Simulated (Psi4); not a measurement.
# C2H8N2 (1,1-dimethylhydrazine) at DSD-PBEP86/6-31G(d) (density fitting for correlation, spherical functions)

Aim: the vertical ionisation energy of C2H8N2 (1,1-dimethylhydrazine) at DSD-PBEP86/6-31G* (density fitting for correlation, spherical functions), from 2 runs. 

The calculation is run with Psi4 1.11.

## 1. Starting point

The species is C2H8N2 (12 atoms), meant as a singlet with charge 0. As SMILES, `CN(C)N`. The shape is that of a PBE0-D4/def2-TZVP optimisation. This is one conformer, not always the lowest.

Bond lengths: C1–N2 1.444 Å, N2–C3 1.443 Å, N2–N4 1.411 Å, C1–H5 1.092 Å, C1–H6 1.107 Å, C1–H7 1.092 Å, C3–H8 1.092 Å, C3–H9 1.089 Å, C3–H10 1.105 Å, N4–H11 1.024 Å, N4–H12 1.013 Å. Some angles: C1–N2–C3 111.9°, C1–N2–N4 112.6°, C3–N2–N4 109.0°, N2–C1–H5 110.0°, N2–C1–H6 112.3°, N2–C1–H7 109.8°, N2–C3–H8 109.5°, N2–C3–H9 109.1°, N2–C3–H10 112.6°, N2–N4–H11 110.5°.

## 2. A single-point energy at DSD-PBEP86/6-31G(d) (density fitting for correlation, spherical functions)

job.json reads:

```json
{
 "schema_name": "qcschema_input",
 "schema_version": 1,
 "molecule": {
  "schema_name": "qcschema_molecule",
  "schema_version": 2,
  "symbols": ["C", "N", "C", "N", "H", "H", "H", "H", "H", "H", "H", "H"],
  "geometry": [-1.80049326, -1.51019353, -0.09023442, -0.10264992, 0.38722378, 0.89157279, 2.51135153, -0.3043215, 0.53896879, -0.51629207, 2.79044518, -0.18672384, -1.43418875, -3.32484084, 0.82337257, -1.59668629, -1.76732856, -2.15578067, -3.75327954, -0.97211291, 0.30588997, 2.88659445, -2.08890326, 1.50531804, 3.71096857, 1.16337209, 1.34121422, 3.01577613, -0.53917666, -1.4745344, -0.82053798, 2.63681045, -2.09081188, -2.10050618, 3.52902574, 0.59172994],
  "molecular_charge": 0,
  "molecular_multiplicity": 1,
  "fix_symmetry": "c1",
  "fix_com": true,
  "fix_orientation": true
 },
 "driver": "energy",
 "model": {
  "method": "dsd-pbep86",
  "basis": "6-31G*"
 },
 "keywords": {
  "puream": true,
  "e_convergence": 1e-09,
  "d_convergence": 1e-08,
  "scf_type": "pk",
  "dft_radial_points": 99,
  "dft_spherical_points": 590,
  "num_frozen_docc": 4
 }
}
```

Run with:

```
$ psi4 --qcschema job.json -n 1 --memory 2200MB
```

stdout (excerpt; [...] marks lines left out):

```text
[...]
  Running in c1 symmetry.
[...]
  Nuclear repulsion =  139.810453690144044
[...]
  Multiplicity = 1
[...]
  Nalpha       = 17
  Nbeta        = 17
[...]
    Number of basis functions: 72
[...]
   @RKS iter   1:  -189.60199622619839   -4.66270e-01   6.47274e-03 ADIIS/DIIS
[...]
   @RKS iter  11:  -189.72528231784327   -4.12115e-12   6.92614e-09 DIIS
[...]
    Orbital Energies [Eh]
    ---------------------
    Doubly Occupied:
       1A    -15.141998     2A    -15.130352     3A    -10.871351
       4A    -10.862395     5A     -1.186632     6A     -0.977149
       7A     -0.873118     8A     -0.755126     9A     -0.625471
      10A     -0.600748    11A     -0.565311    12A     -0.532220
      13A     -0.494441    14A     -0.478206    15A     -0.462935
      16A     -0.353836    17A     -0.314024
[...]
  @RKS Final Energy:  -189.72528231784327
   => Energetics <=
    Nuclear Repulsion Energy =            139.8104536901440440
    One-Electron Energy =                -532.9677631743287520
    Two-Electron Energy =                 211.3356732957079771
    DFT Exchange-Correlation Energy =      -7.9036461293665674
    Empirical Dispersion Energy =           0.0000000000000000
    VV10 Nonlocal Energy =                  0.0000000000000000
    Total Energy =                       -189.7252823178432664
[...]
 Multipole Moments:
 ------------------------------------------------------------------------------------
     Multipole            Electronic (a.u.)      Nuclear  (a.u.)        Total (a.u.)
 ------------------------------------------------------------------------------------
 L = 1.  Multiply by 2.5417464519 to convert [e a0] to [Debye]
 Dipole X            :         -0.2655424           -0.1593039           -0.4248463
 Dipole Y            :        -10.3326876            9.9934386           -0.3392490
 Dipole Z            :         -6.9116563            6.4727467           -0.4389096
 Magnitude           :                                                    0.6987316
[...]
```

The result, in JSON:

```text
{
 "driver": "energy",
 "model": {
  "method": "dsd-pbep86",
  "basis": "6-31G*"
 },
 "success": true,
 "return_result": -190.03469233510776,
 "properties": {
  "calcinfo_nbasis": 72,
  "calcinfo_nmo": 72,
  "calcinfo_nalpha": 17,
  "calcinfo_nbeta": 17,
  "calcinfo_natom": 12,
  "nuclear_repulsion_energy": 139.81045369014404,
  "return_energy": -190.03469233510776,
  "scf_one_electron_energy": -532.9677631743288,
  "scf_two_electron_energy": 211.33567329570798,
  "scf_xc_energy": -7.903646129366567,
  "scf_dipole_moment": [-0.4248462804021075, -0.3392489614036389, -0.4389095932962972],
  "scf_total_energy": -189.72528231784327,
  "scf_iterations": 11
 }
}
```

Wall time 12 s (1 thread of Intel Xeon 6975P-C (Granite Rapids), shared host); peak memory 1.6 GiB.

## 3. The doublet cation

c2h8n2.xyz reads:

```xyz
12
C2H8N2
C     -0.952780    -0.799160    -0.047750
N     -0.054320     0.204910     0.471800
C      1.328950    -0.161040     0.285210
N     -0.273210     1.476640    -0.098810
H     -0.758940    -1.759430     0.435710
H     -0.844930    -0.935230    -1.140790
H     -1.986150    -0.514420     0.161870
H      1.527520    -1.105400     0.796580
H      1.963760     0.615630     0.709740
H      1.595880    -0.285320    -0.780290
H     -0.434210     1.395340    -1.106410
H     -1.111540     1.867480     0.313130
```

c2h8n2.py reads:

```python
import psi4

psi4.set_memory(2200000000)
psi4.set_num_threads(1)
psi4.core.set_output_file('run.log', False)

with open('c2h8n2.xyz') as f:
    atoms = ''.join(f.readlines()[2:])
geom = psi4.geometry('1 2\n' + atoms + 'symmetry c1\nno_reorient\nno_com')

psi4.set_options({
    'reference': 'uks',
    'puream': True,
    'e_convergence': 1e-09,
    'd_convergence': 1e-08,
    'scf_type': 'pk',
    'dft_radial_points': 99,
    'dft_spherical_points': 590,
    'num_frozen_docc': 4,
    'maxiter': 100,
})

result, w = psi4.energy("dsd-pbep86/6-31G*", return_wfn=True)
print(f'total energy {result:.8f} hartree = {result * 27.211386:.5f} eV')
```

Run with:

```
$ python c2h8n2.py
```

run.log (excerpt; [...] marks lines left out):

```text
[...]
  Running in c1 symmetry.
[...]
  Nuclear repulsion =  139.810453614986670
[...]
  Multiplicity = 2
[...]
  Nalpha       = 17
  Nbeta        = 16
[...]
    Number of basis functions: 72
[...]
   @UKS iter   1:  -189.32579997899271   -1.90074e-01   5.90432e-03 DIIS/ADIIS
[...]
   @UKS iter  17:  -189.42874663160421   -9.94760e-13   4.48020e-09 DIIS
[...]
   @S^2 Observed:                7.594468996E-01
[...]
    Orbital Energies [Eh]
    ---------------------
    Alpha Occupied:
       1A    -15.537915     2A    -15.384100     3A    -11.113664
       4A    -11.101947     5A     -1.513511     6A     -1.255053
       7A     -1.137238     8A     -1.029341     9A     -0.918281
      10A     -0.881799    11A     -0.846681    12A     -0.792456
      13A     -0.739006    14A     -0.724898    15A     -0.704089
      16A     -0.676605    17A     -0.604627
    Alpha Virtual:
      18A     -0.046146    19A      0.005860    20A      0.029015
      21A      0.035964    22A      0.038251    23A      0.045564
      24A      0.061065    25A      0.089705    26A      0.097674
[...]
  @UKS Final Energy:  -189.42874663160421
   => Energetics <=
    Nuclear Repulsion Energy =            139.8104536149866703
    One-Electron Energy =                -523.9396028497246789
    Two-Electron Energy =                 202.5024339247475211
    DFT Exchange-Correlation Energy =      -7.8020313216137254
    Empirical Dispersion Energy =           0.0000000000000000
    VV10 Nonlocal Energy =                  0.0000000000000000
    Total Energy =                       -189.4287466316042128
  UHF NO Occupations:
  HONO-2 :   15  A 1.9988818
  HONO-1 :   16  A 1.9982681
[...]
 Multipole Moments:
 ------------------------------------------------------------------------------------
     Multipole            Electronic (a.u.)      Nuclear  (a.u.)        Total (a.u.)
 ------------------------------------------------------------------------------------
 L = 1.  Multiply by 2.5417464519 to convert [e a0] to [Debye]
 Dipole X            :         -0.3214494           -0.1593039           -0.4807533
 Dipole Y            :        -10.1117429            9.9934387           -0.1183042
 Dipole Z            :         -6.6496900            6.4727466           -0.1769434
 Magnitude           :                                                    0.5257648
[...]
```

The script printed:

```text
total energy -189.72145804 hartree = -5162.58383 eV
```

Wall time 23 s (1 thread of Intel Xeon 6975P-C (Granite Rapids), shared host); peak memory 1.6 GiB.

## 4. Summary of results

At DSD-PBEP86/6-31G* (density fitting for correlation, spherical functions), 4 core orbitals frozen:

```
                                                                quantity          value
                                            singlet C2H8N2: total energy  -190.03469 Eh
                       singlet C2H8N2: HOMO energy (SCF part's orbitals)       -8.55 eV
                       singlet C2H8N2: LUMO energy (SCF part's orbitals)        4.46 eV
                     singlet C2H8N2: HOMO–LUMO gap (SCF part's orbitals)       13.01 eV
                                            doublet cation: total energy  -189.72146 Eh
doublet cation: HOMO energy (SCF part's orbitals) (highest over α and β)      -16.40 eV
 doublet cation: LUMO energy (SCF part's orbitals) (lowest over α and β)       -7.58 eV
                                                    doublet cation: ⟨S²⟩          0.759
                      vertical ionisation energy (to the doublet cation)       8.524 eV
```

**Reading.** The vertical ionisation energy comes to 8.52 eV (197 kcal/mol). The negative HOMO energy of the first species, 8.55 eV, lies 0.02 eV above that difference.
